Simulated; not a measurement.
Input file:

```yaml
crystal:
  periodic: [false, false, false]
  atoms:
    - {symbol: C, position_ang: [-0.007272, -0.000001, 1.189056]}
    - {symbol: S, position_ang: [-0.000232, 0.000000, -0.592809]}
    - {symbol: H, position_ang: [1.043518, 0.000004, 1.502027]}
    - {symbol: H, position_ang: [-0.474742, 0.898302, 1.593877]}
    - {symbol: H, position_ang: [-0.474733, -0.898309, 1.593876]}
basis:
  gaussian: {orbitals: cc-pVDZ}
total_charge: 1
magnetization: {spin_polarized: true, initial_magnetization: 0}
correlation: {method: ccsd_t, electrons: outside_noble_gas}
output: {forces: true}
```

```sh
$ dft run in.yaml --threads 1 --pin off --events-out ev --progress --plain --max-ram 2393MiB
```

Output:

```
452 factors; integrals over basis functions are off by at most 1.1e-3 eV
mean field evaluation 1: about -11882.2815 eV, gradient 1.9e1 eV
mean field evaluation 2: about -11882.3356 eV, gradient 1.9e1 eV
mean field evaluation 4: about -11884.2758 eV, gradient 1.8e0 eV
mean field evaluation 8: about -11884.3266 eV, gradient 1.9e-1 eV
mean field evaluation 16: about -11884.6036 eV, gradient 1.8e0 eV
mean field evaluation 32: about -11885.9647 eV, gradient 2.6e-2 eV
mean field evaluation 64: about -11884.2290 eV, gradient 1.8e0 eV
mean field evaluation 96: about -11885.9660 eV, gradient 3.0e-4 eV
mean field evaluation 128: about -11885.9632 eV, gradient 5.9e-1 eV
mean field evaluation 160: about -11885.6899 eV, gradient 5.9e0 eV
...
cycle  10  -7.32786563 eV  change    1.5e-8 eV  update   2.8e-8
cycle  11  -7.32786563 eV  change    6.1e-9 eV  update   3.8e-8
cycle   1  -7.32786550 eV  update   1.2e-7
cycle   2  -7.32786551 eV  change   -9.0e-9 eV  update   6.7e-8
cycle   3  -7.32786556 eV  change   -5.5e-8 eV  update   4.0e-8
cycle   4  -7.32786560 eV  change   -3.9e-8 eV  update   2.6e-8
cycle   5  -7.32786565 eV  change   -4.4e-8 eV  update   1.9e-8
cycle   6  -7.32786570 eV  change   -5.1e-8 eV  update   1.3e-8
cycle   7  -7.32786571 eV  change   -1.6e-8 eV  update   4.3e-9
cycle   8  -7.32786571 eV  change   -2.5e-9 eV  update   1.4e-9
perturbative correction -0.29927047 eV, -0.0109979870 hartree
WARN: the results are in doubt because among natural orbitals the method converges to other amplitudes
the calculation of the forces begins
Total energy: -11893.59316044 eV, -437.0814868793 hartree
Atom 0 at    -0.007272    -0.000001     1.189056 Å, force     0.496554     0.000003    -0.162117 eV/Å
Atom 1 at    -0.000232     0.000000    -0.592809 Å, force    -0.161596    -0.000001     0.173519 eV/Å
Atom 2 at     1.043518     0.000004     1.502027 Å, force     0.569512     0.000003     0.061572 eV/Å
Atom 3 at    -0.474742     0.898302     1.593877 Å, force    -0.452238     0.567989    -0.036487 eV/Å
Atom 4 at    -0.474733    -0.898309     1.593876 Å, force    -0.452232    -0.567994    -0.036487 eV/Å
Dipole moment:     0.008629    -0.000000     0.118793 e Å
In doubt: among natural orbitals the method converges to other amplitudes
```

Forces (eV/Å):
```
C    0.497  0.000 -0.162
S   -0.162  0.000  0.174
H    0.570  0.000  0.062
H   -0.452  0.568 -0.036
H   -0.452 -0.568 -0.036
```

Ran on 1 thread of Arm Neoverse V1, shared host: 15 s wall, 0.18 GiB peak host memory.
